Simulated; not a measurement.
Input file:

```yaml
crystal:
  periodic: [false, false, false]
  atoms:
    - {symbol: N, position_ang: [-0.083636, 0.006333, 0.655442]}
    - {symbol: C, position_ang: [0.089012, -0.009810, -0.730749]}
    - {symbol: H, position_ang: [0.273533, -0.783106, 1.077695]}
    - {symbol: H, position_ang: [0.170755, 0.819292, 1.107498]}
    - {symbol: H, position_ang: [-0.203215, -0.927332, -1.311482]}
    - {symbol: H, position_ang: [-0.139505, 0.920043, -1.274297]}
basis:
  gaussian: {orbitals: aug-cc-pVDZ}
magnetization: {spin_polarized: false, initial_magnetization: 1}
correlation: {active_space: {ras: {orbitals: [6, 1, 73], electrons: 13, max_holes: 2, max_particles: 2}, fixed_orbitals: true}}
output: {forces: true}
```

```sh
$ dft run in.yaml --threads 1 --pin off --events-out ev --progress --plain --max-ram 2393MiB
```

Log:

```
802 factors; integrals over basis functions are off by at most 5.4e-4 eV
mean field evaluation 1: about -2572.2294 eV, gradient 2.8e1 eV
mean field evaluation 2: about -2572.2424 eV, gradient 2.8e1 eV
mean field evaluation 4: about -2574.1524 eV, gradient 3.2e0 eV
mean field evaluation 8: about -2574.2019 eV, gradient 4.5e-1 eV
mean field -2574.20448936 eV, -94.6002701257 hartree, gradient 2.3e-6 eV, S^2 0.750000; 0 other end points of the search recorded, 0 dependent functions left out
reference -2574.20448936 eV, -94.6002701257 hartree; 9, 8 occupied and 73, 74 virtual orbitals, 802 factors
Error: with the densities for the forces the run needs 3.29 GiB of the host's memory, and 2.33 GiB are given
refused for memory
```

The run gave no result to rely on (out of memory).

Ran on 1 thread of Arm Neoverse V1, shared host: 0.63 s wall, 0.11 GiB peak host memory.
